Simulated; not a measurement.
A run for the program: U-PBE/cc-pV(T+d)Z on H3Si (SMILES [SiH3]), 2S+1 = 2, a point of a bond scan (R = 2.966 Å). Files ending in .json are basis or fitting sets from the Basis Set Exchange.

Input:
```yaml
crystal:
  periodic: [false, false, false]
  atoms:
    - {symbol: Si, position_ang: [-0.00039066, 0.00003853, 0.08029000]}
    - {symbol: H, position_ang: [-1.14828870, 2.57627769, -0.83650648]}
    - {symbol: H, position_ang: [1.40562591, -0.14536868, -0.36778657]}
    - {symbol: H, position_ang: [-0.82581695, -1.14332879, -0.37816514]}
basis:
  gaussian:
    orbitals: cc-pV_T+d_Z.json
hamiltonian:
  xc: {name: PBE}
magnetization: {spin_polarized: true, initial_magnetization: 1}
```

The head of its log:

```
WARN dft: RAYON_NUM_THREADS=1 ignored (pool sized by the plan → 1); use --threads N
Functional definition: PBE
integrals: 0.01 GiB planned
478 factors; their error is unknown
mean field: 0.17 GiB planned
mean field evaluation 1: about -7916.6174 eV, gradient 8.9e0 eV
mean field evaluation 2: about -7914.3319 eV, gradient 1.4e1 eV
```

Question: What total energy does the run end on?

Answer: -290.9634 hartree. Its determinant has ⟨S²⟩ = 1.01, a mixture of spin states.
